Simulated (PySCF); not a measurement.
# C6H7+: a tour of settings

Which settings matter for C6H7+ (`C#C/C=C/[CH+]C`), and how do bad ones show?

Computed with PySCF 2.14.0, with density-fitted response routines of our own, on a single molecule, in the gas phase or a continuum. Atoms count from 0, in the outputs and in this text.

**1. Starting geometry**

13 atoms, charge 1, multiplicity 1; geometry from: GFN2-xTB.

Bonds of the start (Å): C0–C1 1.21, C1–C2 1.38, C2–C3 1.38, C3–C4 1.38, C4–C5 1.44, C0–H6 1.06, C2–H7 1.09, C3–H8 1.08, C4–H9 1.09, C5–H10 1.09, C5–H11 1.10, C5–H12 1.10.

**2. Nuclear shieldings: CAM-B3LYP/pcSseg-1**

What the job is given:

```
{"job": {"kind": "nmr", "xc": "CAM-B3LYP", "basis": "pcSseg-1", "pop": true}, "charge": 1, "multiplicity": 1}
C      3.615140     0.182215     0.203220
C      2.477704    -0.197268     0.023443
C      1.188346    -0.638929    -0.183342
C      0.070230     0.140133     0.056491
C     -1.205707    -0.335313    -0.168349
C     -2.412183     0.426137     0.056375
H      4.607163     0.507328     0.357503
H      1.077940    -1.653920    -0.554124
H      0.205138     1.147789     0.429301
H     -1.322933    -1.348338    -0.541755
H     -2.232989     1.432123     0.426592
H     -3.068913    -0.120355     0.743698
H     -3.003325     0.458884    -0.866782
```

Level: GIAO CAM-B3LYP/pcSseg-1 NMR shielding, non-relativistic, gas phase.

The run is started by

```console
OMP_NUM_THREADS=1 python probes_run.py task.json out
```

The driver reads the jobs from task.json and runs them one after another.

The log of the run:

```text
coarse grid: 10856 points
cycle   1  E = -232.2139906914  dE =  1.201e+00  |g| = 3.286e-01  |ddm| = 3.401e+00
cycle   2  E = -232.2190387647  dE = -5.048e-03  |g| = 3.243e-01  |ddm| = 7.095e-01
cycle   3  E = -232.2446742291  dE = -2.564e-02  |g| = 8.790e-02  |ddm| = 2.941e-01
cycle   4  E = -232.2462287277  dE = -1.554e-03  |g| = 4.884e-02  |ddm| = 9.539e-02
cycle   5  E = -232.2467814685  dE = -5.527e-04  |g| = 6.846e-03  |ddm| = 3.703e-02
cycle   6  E = -232.2467925522  dE = -1.108e-05  |g| = 3.513e-03  |ddm| = 9.773e-03
cycle   7  E = -232.2467965957  dE = -4.044e-06  |g| = 9.268e-04  |ddm| = 3.895e-03
final grid: 104856 points
cycle   8  E = -232.2989857781  dE = -2.466e-05  |g| = 3.363e-03  |ddm| = 3.038e-02
cycle   9  E = -232.2989869124  dE = -1.134e-06  |g| = 2.732e-03  |ddm| = 5.603e-03
cycle  10  E = -232.2989887410  dE = -1.829e-06  |g| = 5.207e-04  |ddm| = 2.260e-03
cycle  11  E = -232.2989888184  dE = -7.748e-08  |g| = 1.562e-04  |ddm| = 5.434e-04
cycle  12  E = -232.2989888259  dE = -7.468e-09  |g| = 6.128e-05  |ddm| = 2.233e-04
cycle  13  E = -232.2989888271  dE = -1.161e-09  |g| = 2.621e-05  |ddm| = 6.908e-05
cycle  14  E = -232.2989888274  dE = -3.425e-10  |g| = 1.469e-05  |ddm| = 4.039e-05
converged SCF energy = -232.2989888274

GIAO shielding tensors (ppm)
atom      isotropic    diamagn.    paramagn.     s11        s22        s33       span
  0 C      -13.971     255.943    -269.915    -45.340    -17.884     21.310     66.650
  1 C       92.195     250.058    -157.863     -4.921      4.321    277.185    282.106
  2 C      -19.560     260.223    -279.783   -150.044    -60.928    152.293    302.337
  3 C       28.883     257.239    -228.356    -70.892     11.778    145.762    216.654
  4 C      -59.620     258.001    -317.621   -193.963   -135.354    150.456    344.418
  5 C      148.652     248.100     -99.448    115.471    163.572    166.911     51.439
  6 H       22.449      31.493      -9.044     19.866     23.408     24.073      4.207
  7 H       23.356      28.378      -5.022     20.878     22.022     27.168      6.290
  8 H       23.734      32.393      -8.659     20.063     22.332     28.807      8.743
  9 H       22.122      31.429      -9.307     15.742     22.997     27.627     11.885
 10 H       28.350      28.719      -0.370     24.624     27.883     32.542      7.919
 11 H       27.957      25.334       2.623     24.803     25.742     33.325      8.522
 12 H       27.952      25.340       2.612     24.795     25.745     33.316      8.520
```

Wall time 21 s (1 thread of Intel Xeon Platinum 8259CL at 2.50GHz, shared host); peak memory 0.67 GiB.

The references, computed at this level on geometries of the same kind, shield at (ppm): ¹H TMS 31.78, ¹³C TMS 185.1. Their shielding less the atom's gives the shift. The references are single molecules in the gas phase. Atoms listed in one row are averaged.

| atoms | environment | σ (ppm) | δ (ppm) |
| --- | --- | --- | --- |
| C4 | carbocation centre | -59.6 | 244.7 |
| C2 | alkene CH | -19.6 | 204.7 |
| C0 | terminal alkyne carbon | -14.0 | 199.1 |
| C3 | alkene CH | 28.9 | 156.2 |
| C1 | alkyne carbon | 92.2 | 92.9 |
| C5 | methyl carbon | 148.7 | 36.4 |
| H9 | hydrogen on a carbocation centre | 22.12 | 9.66 |
| H6 | hydrogen on a terminal alkyne carbon | 22.45 | 9.33 |
| H7 | hydrogen on an alkene CH | 23.36 | 8.42 |
| H8 | hydrogen on an alkene CH | 23.73 | 8.04 |
| H10, H11, H12 | hydrogen on a methyl carbon | 28.09 | 3.69 |

Charges from the same density, by scheme (e):

| atoms | Mulliken | IAO | Hirshfeld | ESP fit |
| --- | --- | --- | --- | --- |
| C0 | -0.13 | -0.01 | 0.08 | -0.17 |
| C1 | 0.30 | -0.03 | 0.01 | 0.02 |
| C2 | -0.01 | 0.06 | 0.13 | 0.14 |
| C3 | -0.06 | -0.15 | -0.01 | -0.24 |
| C4 | -0.09 | 0.11 | 0.15 | 0.27 |
| C5 | -0.13 | -0.42 | -0.07 | -0.45 |

Mayer bond orders: C0–C1 2.21, C1–C2 1.25, C2–C3 1.41, C3–C4 1.44, C4–C5 1.14.

**3. Ultraviolet spectrum: OPBE/def2-SVP in dimethylsulfoxide**

The job, as its differences from that of step 2:

```diff
@@ -1,2 +1,2 @@
-{"job": {"kind": "nmr", "xc": "CAM-B3LYP", "basis": "pcSseg-1", "pop": true}, "charge": 1, "multiplicity": 1}
+{"job": {"kind": "uv", "xc": "OPBE", "basis": "def2-SVP", "solvent": "dimethylsulfoxide", "nstates": 1, "ntriplets": 0, "tda": true}, "charge": 1, "multiplicity": 1}
 C      3.615140     0.182215     0.203220
```

With the program's defaults for keys left out, this is: TDA OPBE/def2-SVP, vertical, IEF-PCM dimethylsulfoxide (non-equilibrium linear response), core orbitals frozen in the response.

The log of the run:

```text
coarse grid: 10856 points
cycle   1  E = -232.2458535087  dE =  6.960e-01  |g| = 3.655e-01  |ddm| = 3.915e+00
cycle   2  E = -232.1856617864  dE =  6.019e-02  |g| = 5.735e-01  |ddm| = 8.924e-01
cycle   3  E = -232.2679607818  dE = -8.230e-02  |g| = 1.983e-01  |ddm| = 6.812e-01
cycle   4  E = -232.2796648061  dE = -1.170e-02  |g| = 7.368e-02  |ddm| = 2.473e-01
cycle   5  E = -232.2810136081  dE = -1.349e-03  |g| = 2.234e-02  |ddm| = 7.743e-02
cycle   6  E = -232.2811183170  dE = -1.047e-04  |g| = 8.226e-03  |ddm| = 2.301e-02
cycle   7  E = -232.2811333501  dE = -1.503e-05  |g| = 4.439e-03  |ddm| = 1.237e-02
cycle   8  E = -232.2811394984  dE = -6.148e-06  |g| = 7.898e-04  |ddm| = 4.466e-03
final grid: 104856 points
cycle   9  E = -232.2944831132  dE = -4.730e-05  |g| = 7.519e-03  |ddm| = 6.497e-02
cycle  10  E = -232.2944687238  dE =  1.439e-05  |g| = 1.007e-02  |ddm| = 1.824e-02
cycle  11  E = -232.2944939406  dE = -2.522e-05  |g| = 3.914e-03  |ddm| = 1.323e-02
cycle  12  E = -232.2944993655  dE = -5.425e-06  |g| = 6.650e-04  |ddm| = 4.617e-03
cycle  13  E = -232.2944994645  dE = -9.906e-08  |g| = 2.519e-04  |ddm| = 7.390e-04
cycle  14  E = -232.2944994766  dE = -1.204e-08  |g| = 1.373e-04  |ddm| = 3.089e-04
cycle  15  E = -232.2944994819  dE = -5.360e-09  |g| = 2.350e-05  |ddm| = 1.341e-04
cycle  16  E = -232.2944994821  dE = -1.318e-10  |g| = 9.457e-06  |ddm| = 2.931e-05
converged SCF energy = -232.2944994821

Static polarisability (au): isotropic 109.755, principal 37.811 60.443 231.011

Singlet excitations
state   eV       nm        f      main configurations
  1   2.7197    455.9   0.00006   H->L 0.99
```

It took 9.5 s on 1 thread of Intel Xeon Platinum 8259CL at 2.50GHz, shared host; peak memory 0.54 GiB.

The orbitals next to the gap, with their largest atomic shares:

| orbital | eV | atoms |
| --- | --- | --- |
| HOMO−3 | -10.03 | C2 32 %, C1 28 %, C3 13 % |
| HOMO−2 | -9.72 | C5 26 %, H10 19 %, C4 17 % |
| HOMO−1 | -8.11 | C3 26 %, C0 26 %, C1 20 % |
| HOMO | -8.11 | C0 49 %, C1 39 % |
| LUMO | -5.46 | C2 32 %, C4 31 %, C0 22 % |
| LUMO+1 | -1.76 | C3 37 %, C4 27 %, C0 13 % |
| LUMO+2 | -1.03 | C0 42 %, C1 39 %, H7 6 % |

Further results of this job:

| property | computed |
| --- | --- |
| polarisability (Å³) | 16.26 |
| HOMO–LUMO gap (eV) | 2.64 |
| −ε(HOMO) (eV) | 8.11 |

**4. Indirect couplings: PBE0/aug-pcSseg-1**

The job, as its differences from that of step 3:

```diff
@@ -1,2 +1,2 @@
-{"job": {"kind": "uv", "xc": "OPBE", "basis": "def2-SVP", "solvent": "dimethylsulfoxide", "nstates": 1, "ntriplets": 0, "tda": true}, "charge": 1, "multiplicity": 1}
+{"job": {"kind": "j", "xc": "PBE0", "basis": "aug-pcSseg-1"}, "charge": 1, "multiplicity": 1}
 C      3.615140     0.182215     0.203220
```

Method: PBE0/aug-pcSseg-1 indirect spin-spin coupling, non-relativistic, gas phase.

The log of the run:

```text
coarse grid: 10856 points
cycle   1  E = -232.0901127439  dE =  1.040e+00  |g| = 3.268e-01  |ddm| = 9.551e+00
cycle   2  E = -232.0567182067  dE =  3.339e-02  |g| = 4.651e-01  |ddm| = 2.192e+00
cycle   3  E = -232.1113159887  dE = -5.460e-02  |g| = 1.502e-01  |ddm| = 1.488e+00
cycle   4  E = -232.1175226815  dE = -6.207e-03  |g| = 5.240e-02  |ddm| = 4.141e-01
cycle   5  E = -232.1181520548  dE = -6.294e-04  |g| = 1.435e-02  |ddm| = 1.161e-01
cycle   6  E = -232.1181947282  dE = -4.267e-05  |g| = 6.208e-03  |ddm| = 4.318e-02
cycle   7  E = -232.1182051280  dE = -1.040e-05  |g| = 2.039e-03  |ddm| = 1.713e-02
cycle   8  E = -232.1182061993  dE = -1.071e-06  |g| = 2.665e-04  |ddm| = 3.692e-03
final grid: 104856 points
cycle   9  E = -232.1553494964  dE = -3.369e-05  |g| = 5.678e-03  |ddm| = 2.351e-01
cycle  10  E = -232.1553512791  dE = -1.783e-06  |g| = 5.131e-03  |ddm| = 2.731e-02
cycle  11  E = -232.1553578867  dE = -6.608e-06  |g| = 1.052e-03  |ddm| = 1.318e-02
cycle  12  E = -232.1553582317  dE = -3.450e-07  |g| = 3.119e-04  |ddm| = 3.670e-03
cycle  13  E = -232.1553582549  dE = -2.322e-08  |g| = 1.336e-04  |ddm| = 9.504e-04
cycle  14  E = -232.1553582590  dE = -4.052e-09  |g| = 4.565e-05  |ddm| = 3.471e-04
cycle  15  E = -232.1553582595  dE = -5.085e-10  |g| = 1.399e-05  |ddm| = 1.087e-04
converged SCF energy = -232.1553582595

Indirect spin-spin couplings (Hz)
  i      j    bonds     total        FC       PSO       DSO        SD
  0 C    1 C    1    201.166   196.074     5.007     0.085         -
  0 C    2 C    2      5.884     7.409    -1.364    -0.161         -
  0 C    3 C    3      4.250     5.326    -1.002    -0.074         -
  0 C    4 C    4      7.962     8.497    -0.468    -0.066         -
  0 C    5 C    5     -1.880    -1.877     0.041    -0.044         -
  0 C    6 H    1    259.656   263.433    -4.068     0.291         -
  0 C    7 H    3      8.668     8.026     1.133    -0.491         -
  0 C    8 H    4     -1.064    -0.959     0.027    -0.133         -
  0 C    9 H    5     -3.476    -3.483     0.249    -0.242         -
  0 C   11 H    6      9.119     9.153     0.139    -0.173         -
  0 C   12 H    6      9.030     9.064     0.139    -0.172         -
  1 C    2 C    1    117.831   122.468    -4.836     0.199         -
  1 C    3 C    2     -3.401    -3.404     0.018    -0.014         -
  1 C    4 C    3      1.858     1.393     0.531    -0.065         -
  1 C    5 C    4      1.629     1.577     0.097    -0.045         -
  1 C    6 H    2     34.842    31.054     4.970    -1.182         -
  1 C    7 H    2     -5.863    -5.064    -0.498    -0.302         -
  1 C    8 H    3      5.028     5.051    -0.103     0.080         -
  1 C    9 H    4      2.065     1.974     0.311    -0.220         -
  1 C   11 H    5     -6.142    -6.123     0.163    -0.181         -
  1 C   12 H    5     -6.068    -6.050     0.162    -0.181         -
  2 C    3 C    1     86.740    93.882    -7.341     0.199         -
  2 C    4 C    2      5.917     4.751     1.195    -0.029         -
  2 C    5 C    3      3.993     3.593     0.473    -0.074         -
  2 C    6 H    3      5.241     6.044    -0.279    -0.525         -
  2 C    7 H    1    176.094   176.106    -0.739     0.728         -
  2 C    8 H    2     -1.712    -0.374    -0.958    -0.380         -
  2 C    9 H    3      2.886     2.870    -0.032     0.048         -
  2 C   11 H    4      6.282     6.362     0.177    -0.257         -
  2 C   12 H    4      6.222     6.302     0.177    -0.257         -
  3 C    4 C    1     81.614    88.864    -7.437     0.187         -
  3 C    5 C    2      0.852     1.290    -0.399    -0.039         -
  3 C    6 H    4     -2.775    -2.368    -0.126    -0.281         -
  3 C    7 H    2     -3.557    -2.270    -0.887    -0.400         -
  3 C    8 H    1    172.355   171.422     0.079     0.854         -
  3 C    9 H    2     -0.305     1.080    -1.000    -0.385         -
  3 C   10 H    3      5.731     6.021    -0.342     0.052         -
  3 C   11 H    3      3.546     3.688     0.219    -0.361         -
  3 C   12 H    3      3.605     3.747     0.220    -0.362         -
  4 C    5 C    1     58.514    63.039    -4.680     0.154         -
  4 C    6 H    5     -4.161    -4.050     0.117    -0.228         -
  4 C    7 H    3      2.405     2.418    -0.023     0.011         -
  4 C    8 H    2     -0.701     0.823    -1.120    -0.405         -
  4 C    9 H    1    166.700   167.377    -1.355     0.678         -
  4 C   10 H    2     -5.350    -4.243    -0.780    -0.327         -
  4 C   11 H    2    -10.189    -9.809    -0.137    -0.243         -
  4 C   12 H    2    -10.119    -9.732    -0.144    -0.243         -
  5 C    6 H    6      1.031     1.045     0.143    -0.158         -
  5 C    7 H    4      0.416     0.368     0.308    -0.260         -
  5 C    8 H    3      3.717     3.919    -0.166    -0.036         -
  5 C    9 H    2     -0.060     0.648    -0.303    -0.405         -
  5 C   10 H    1    152.191   150.595     1.005     0.591         -
  5 C   11 H    1    144.765   142.829     1.349     0.588         -
  5 C   12 H    1    144.905   142.972     1.346     0.587         -
  6 H    7 H    4     -3.767    -3.609     1.492    -1.650         -
  6 H    8 H    5      0.369     0.534     0.575    -0.740         -
  6 H    9 H    6      1.759     1.871     0.743    -0.854         -
  6 H   11 H    7     -4.913    -4.818     0.525    -0.619         -
  6 H   12 H    7     -4.864    -4.770     0.524    -0.618         -
  7 H    8 H    3     11.353    12.031     2.481    -3.159         -
  7 H    9 H    4      0.904     0.705    -1.304     1.503         -
  7 H   11 H    5     -3.203    -3.103     0.679    -0.779         -
  7 H   12 H    5     -3.169    -3.069     0.677    -0.777         -
  8 H    9 H    3     11.043    11.776     2.444    -3.176         -
  8 H   10 H    4     -0.167    -0.331    -1.312     1.476         -
  8 H   11 H    4     -0.688    -0.507     1.069    -1.250         -
  8 H   12 H    4     -0.698    -0.517     1.075    -1.257         -
  9 H   10 H    3     11.750    12.348     2.523    -3.121         -
  9 H   11 H    3      4.756     4.879     0.659    -0.783         -
  9 H   12 H    3      4.752     4.875     0.648    -0.771         -
 10 H   11 H    2    -12.583   -12.388     2.766    -2.961         -
 10 H   12 H    2    -12.445   -12.248     2.771    -2.968         -
 11 H   12 H    2    -33.001   -32.901     2.251    -2.351         -
```

It took 33 s on 1 thread of Intel Xeon Platinum 8259CL at 2.50GHz, shared host; peak memory 0.82 GiB.

A normal end doesn't make this result sound: the state lies near a triplet instability (lowest triplet Hessian root 0.037 Eh), which can inflate the couplings, so they are set aside. Its HOMO lies at -13.19 eV, against -14.37 eV in step 2 (CAM-B3LYP/pcSseg-1), a different level, so the two don't compare directly.

(Part 1 of 2 ends here.)
